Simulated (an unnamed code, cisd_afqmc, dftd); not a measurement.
Barrier from SiNH3 (SMILES N=[SiH2]) + H (doublet) to the saddle point below; geometries are wB97X-D3(BJ)/def2-SVP stationary points, and the saddle point found need not be the lowest.
```
Si
N 1 1.5949
H 2 1.0173 1 123.68
H 1 1.4841 2 118.75 3 -180.00
H 1 1.5540 4 111.33 2 180.00
H 5 1.3472 4 142.92 1 -180.00
```
Charge 0, spin multiplicity 2.

Quantity: barrier height (electronic, no zero-point energy), in kJ/mol. Open shells are spin-unrestricted; no spin-orbit coupling. Cores are frozen in correlated methods. Rows without X2C or -DK are non-relativistic. AFQMC/CISD: phaseless, guided by CISD from CCSD amplitudes; bars are statistical, one sigma. Outlying blocks are dropped, and bars are widened where a walk drifts. Over all cases where full CI ran beside it in this data, AFQMC minus full CI had a median of +0.1 mEh and passed +0.4 mEh in a tenth of the cases. CBS(X,Y): correlation extrapolated as X^-3, Hartree-Fock from the larger set (Q,5: extrapolated as (X+1)exp(-9√X)). A bracket is a step between two methods taken in the basis named. The functionals are non-relativistic, so their misses hold any scalar relativity. Double hybrids freeze cores in their MP2 part. '+ core + X2C': CCSD(T) terms for core correlation (cc-pwCVTZ, 1s frozen past Ne) and scalar relativity (cc-pVTZ-DK). Where a partner has so few electrons that a lower coupled-cluster level is exact, that level stands in. The restricted determinant of H3NSi (N=[SiH2], singlet) is unstable towards broken spin symmetry in at least one set run. The UHF reference of H4NSi (saddle point or complex, doublet) is spin-contaminated (<S^2> up to 0.09 over the pure value in the sets run).

| level | program | barrier height (kJ/mol) |
|---|---|---|
| HF/cc-pV(D+d)Z | unnamed code | 42.5 |
| PBE-D4/def2-TZVPD | unnamed code + dftd4 | -6.6 |
| r2SCAN/def2-TZVPD | unnamed code | -9.2 |
| PBE0-D3(BJ)/def2-TZVPD | unnamed code + dftd3 | 3.5 |
| CAM-B3LYP-D3(BJ)/def2-TZVPD | unnamed code + dftd3 | 2.6 |
| CAM-B3LYP/def2-TZVPD | unnamed code | 4.2 |
| wB97X-V/def2-TZVPD | unnamed code | 17.0 |
| B2PLYP-D4/def2-TZVPD | unnamed code + dftd4 | 8.3 |
| CCSD/cc-pV(T+d)Z | unnamed code | 19.2 |
| CCSD(T)/CBS(cc-pV(T+d)Z,cc-pV(Q+d)Z) + core + X2C | unnamed code | 14.5 |
| CCSD(T)/CBS(cc-pV(Q+d)Z,cc-pV(5+d)Z) | unnamed code | 15.1 |
| AFQMC/CISD/cc-pV(D+d)Z | cisd_afqmc | 19.0 ± 1.1 |
| AFQMC/CISD/cc-pV(T+d)Z | cisd_afqmc | 16.6 ± 1.7 |
| CCSD(T)/CBS(cc-pV(T+d)Z,cc-pV(Q+d)Z) + [AFQMC/CISD - CCSD(T)]/cc-pV(T+d)Z | unnamed code + cisd_afqmc | 14.3 ± 1.7 |
| CCSD(T)/CBS(cc-pV(T+d)Z,cc-pV(Q+d)Z) + [AFQMC/CISD - CCSD(T)]/cc-pV(T+d)Z + core + X2C | unnamed code + cisd_afqmc | 13.9 ± 1.7 |

The unnamed code is a program for electronic structure.
